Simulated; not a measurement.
Compare A (`CNC(C)=S`) with its isomer B (`CN(C)C=S`).

Calculated with an electronic-structure code (gas phase, PBE0-D4/def2-TZVP geometries, no zero-point term in ΔE). CBS: MP2 limit from def2 TZ/QZ plus the TZ coupled-cluster correction, frozen cores. DFT in def2-TZVPP. B3LYP here is the variant with VWN-RPA as its local correlation; programs differ in this. Each species was taken in one conformer, which may not be the lowest.

Task: Which isomer does CCSD(T)/CBS put lower? Give the gap. (Best estimate.)

Result: Computed: A, by 28.3 kJ/mol.

Task: Give E(B) − E(A) in kJ/mol with PBE-D4, CCSD(T)/def2-TZVPP, CCSD/def2-TZVPP, B2PLYP, B3LYP, ωB97M-V, MP2/def2-TZVPP. (An estimate is asked.)

Result: The calculation gave: PBE-D4 25.7, CCSD(T)/def2-TZVPP 25.6, CCSD/def2-TZVPP 27.4, B2PLYP 26.2, B3LYP 26.6, ωB97M-V 31.5, MP2/def2-TZVPP 25.4. None reverses the order clearly.

Largest T1 diagnostic: 0.015.

In def2-TZVPP, CCSD(T) changes the Hartree–Fock value by −7.8 kJ/mol (the triples alone add −1.8 kJ/mol) and MP2 changes it by −8.0 kJ/mol.

Wall times of runs on species here (12 atoms): PBE-D4/def2-TZVPP single point (2 runs), 1.5 to 2.6 s each; CCSD(T)/def2-TZVPP single point (2 runs), 48 s to 3.3 min each. They ran on 4 threads of Arm Neoverse V1 or Intel Xeon 6975P-C. The hosts were shared, and the program was a development build.
